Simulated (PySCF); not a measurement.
Identify the unknown among the candidates.

All candidates are C4H8O.

| technique | computed result |
| --- | --- |
| 13C NMR | chemical shifts (computed TMS as zero) by class: 211.7 (1 C), 39.4 (1 C), 32.1 (1 C), 9.5 (1 C) ppm [GIAO PBE0/pcSseg-1] |
| Dipole | 2.85 D [PBE0/pcSseg-1] |
| Couplings | largest of the computed one-bond spin–spin couplings (means over like bonds): 13C–1H +134.2 (×3), 13C–1H +132.8 (×3), 13C–1H +131.6 (×2), 13C–13C +41.2, 13C–13C +40.2, 13C–13C +35.5, 17O–13C +33.2 Hz [B3LYP/pcJ-1, spin–dipole term left out] |
| 1H NMR | chemical shifts (computed TMS as zero) by class: 2.32 (2 H), 2.11 (3 H), 1.05 (3 H) ppm [GIAO PBE0/pcSseg-1] |
| Rotational structure | rotational constants A, B, C: 9.426, 3.672, 2.791 GHz [GFN2-xTB] |
| NMR, other nuclei | isotropic shieldings of nuclei other than C and H, by class: -332 (1 O) ppm [GIAO PBE0/pcSseg-1] |

Electronic properties: PySCF, gas phase, density fitting. Levels stand in brackets. The structure is a single GFN2-xTB conformer in the gas phase; no vibrational or solvent corrections. NMR values are class means; diastereotopic atoms form classes of their own.

**Question.** Which candidate is it?
A. `CCC(C)=O` (2-butanone)
B. `C=CCOC` (allyl methyl ether)
C. `C=COCC` (ethyl vinyl ether)

**Answer.** A. It is `CCC(C)=O`. Numbering: `[CH3:1][CH2:2][C:3]([CH3:4])=[O:5]`. Its formula, C4H8O, gives 1 degree of unsaturation: 0 rings and 1 π bond in the structure found. 4 carbons fall into 4 classes; from least to most shielded: ketone carbonyl carbon [C3] (211.7 ppm), sp3 carbon next to a carbonyl [C2] (39.4 ppm), methyl carbon next to a carbonyl [C4] (32.1 ppm), methyl carbon [C1] (9.5 ppm). Hydrogen classes from least to most shielded: 2 H on an sp3 carbon next to a carbonyl, C2 (2.32 ppm), 3 H on a methyl carbon next to a carbonyl, C4 (2.11 ppm), 3 H on a methyl carbon, C1 (1.05 ppm, a mean of values up to 0.7 ppm apart in this geometry). The other shieldings belong to: -332 ppm, ketone oxygen [O5]. The couplings run between: +134.2 Hz, methyl carbon [C1] and its hydrogen (with 2 like pairs); +132.8 Hz, methyl carbon next to a carbonyl [C4] and its hydrogen (with 2 like pairs); +131.6 Hz, sp3 carbon next to a carbonyl [C2] and its hydrogen (with 1 like pair); +41.2 Hz, ketone carbonyl carbon [C3] and methyl carbon next to a carbonyl [C4]; +40.2 Hz, sp3 carbon next to a carbonyl [C2] and ketone carbonyl carbon [C3]; +35.5 Hz, methyl carbon [C1] and sp3 carbon next to a carbonyl [C2]; +33.2 Hz, ketone oxygen [O5] and ketone carbonyl carbon [C3]. The optimised geometry has point group C1 and is an asymmetric top.

The others, at the same levels:
- `C=CCOC` fails: its computed 13C shifts are 147.3 (1 C), 125.4 (1 C), 79.0 (1 C), 58.4 (1 C) ppm, 1H shifts are 6.22 (1 H), 5.58 (1 H), 5.52 (1 H), 4.16 (2 H), 3.39 (3 H) ppm and rotational constant A is 11.057 GHz (against 9.426 GHz).
- `C=COCC` fails: its computed 13C shifts are 160.2 (1 C), 86.7 (1 C), 64.5 (1 C), 17.1 (1 C) ppm, 1H shifts are 6.77 (1 H), 4.12 (1 H), 4.02 (1 H), 3.71 (2 H), 1.40 (3 H) ppm and rotational constant A is 16.875 GHz (against 9.426 GHz).

Each candidate is one conformer, not necessarily the lowest. Dipoles, sizes and rotational constants follow the conformer. The torsions of the flexible species, by atom-mapped SMILES:
- `[CH3:1][CH2:2][C:3]([CH3:4])=[O:5]`: C1–C2–C3–C4 169°
- `[CH2:1]=[CH:2][CH2:3][O:4][CH3:5]`: C1–C2–C3–O4 -130°, C2–C3–O4–C5 69°
- `[CH2:1]=[CH:2][O:3][CH2:4][CH3:5]`: C1–C2–O3–C4 0°, C2–O3–C4–C5 180°

Run times: 6 timed runs behind this (inputs of 13 atoms) took 11 to 32 s of wall time each (median 21 s), on one thread (processor not recorded). For example: PBE0/pcSseg-1 NMR shielding (3 runs), 11 to 21 s each; B3LYP/pcJ-1 indirect spin-spin coupling, 32 s. The times give a sense of scale, and aren't a controlled comparison.
